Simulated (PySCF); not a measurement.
A molecule has these computed properties:

```
Item                                                                                                    Value
-------------------------------------------------------------------------------------------------  ----------
orbital gap (PBE/def2-TZVPD, PySCF; gas phase, geometry PBE0-D3(BJ)/def2-TZVPD)                       8.80 eV
mean static polarisability (PBE/def2-TZVPD, PySCF; gas phase, geometry PBE0-D3(BJ)/def2-TZVPD)     13.1 bohr³
highest occupied level (M06-2X/def2-TZVPD, PySCF; gas phase, geometry PBE0-D3(BJ)/def2-TZVPD)       -21.15 eV
mean static polarisability (M06-2X/def2-TZVPD, PySCF; gas phase, geometry PBE0-D3(BJ)/def2-TZVPD)  13.0 bohr³
orbital gap (M06-2X/def2-TZVPD, PySCF; gas phase, geometry PBE0-D3(BJ)/def2-TZVPD)                   14.24 eV
highest occupied level (PBE/def2-TZVPD, PySCF; gas phase, geometry PBE0-D3(BJ)/def2-TZVPD)          -18.20 eV
```

Task: To which candidate do these values belong?
A. CH4O+ (methanol radical cation, multiplicity 2)
B. CH2N+ (SMILES C#[NH+])
C. CClF (SMILES F[C]Cl)
D. C2H5N (SMILES C=NC)

Result: B, CH2N+ (SMILES C#[NH+]). The others differ: CClF (SMILES F[C]Cl) has orbital gap 2.58 eV (PBE/def2-TZVPD, PySCF; gas phase, geometry ωB97X-D3(BJ)/def2-TZVP) and highest occupied level -6.69 eV (PBE/def2-TZVPD, PySCF; gas phase, geometry ωB97X-D3(BJ)/def2-TZVP); C2H5N (SMILES C=NC) has highest occupied level -5.91 eV (PBE/def2-TZVPD, PySCF; gas phase, geometry PBE0-D3(BJ)/def2-TZVP) and mean static polarisability 37.7 bohr³ (PBE/def2-TZVPD, PySCF; gas phase, geometry PBE0-D3(BJ)/def2-TZVP); CH4O+ (methanol radical cation, multiplicity 2) has mean static polarisability 18.8 bohr³ (M06-2X/def2-TZVPD, PySCF; gas phase, geometry PBE-D3(BJ)/def2-TZVP) and mean static polarisability 18.2 bohr³ (PBE/def2-TZVPD, PySCF; gas phase, geometry ωB97X-D3(BJ)/def2-TZVP).
